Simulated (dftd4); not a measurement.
C$_{2}$H$_{6}$O, charge -1, doublet, at the geometry of the source list (a state made from the parent by changing its charge; the spin is typed, not shown lowest); D4 for tpss run with dftd4.

Input for dftd4:
```
$ dftd4 mol.xyz --func tpss --charge -1 --json dftd4.json --noedisp

# file mol.xyz
9

C      1.16640000     0.05490000    -0.08030000
O     -0.03540000     0.25290000    -0.77830000
C     -1.17010000    -0.02840000    -0.00110000
H      1.26910000    -0.98730000     0.24800000
H      1.22750000     0.70680000     0.80050000
H      1.97150000     0.29950000    -0.76960000
H     -1.17600000    -1.07450000     0.33100000
H     -2.03540000     0.15660000    -0.63370000
H     -1.21760000     0.61960000     0.88340000
```

What the program printed (banner, timings and long lists left out):

```
                    ____  _____ _____     ____  _  _
      -------------|  _ \|  ___|_   _|---|  _ \| || |------------
     |             | | | | |_    | | ___ | | | | || |_           |
     |             | |_| |  _|   | ||___|| |_| |__   _|          |
     |             |____/|_|     |_|     |____/   |_|            |
     |             ===================================           |
     |            E. Caldeweyher, S. Ehlert & S. Grimme          |
     |          Mulliken Center for Theoretical Chemistry        |
     |                    University of Bonn                     |
      -----------------------------------------------------------

Rational (Becke-Johnson) damping: tpss-D4-ATM
---------------------
  s6         1.0000
  s8         1.7660
  s9         1.0000
  a1         0.4282
  a2         4.5426
 alp        16.0000
--------------------

Dispersion energy:      -6.7866148665108E-03 Eh

[Info] JSON dump of results written to 'dftd4.json'
```
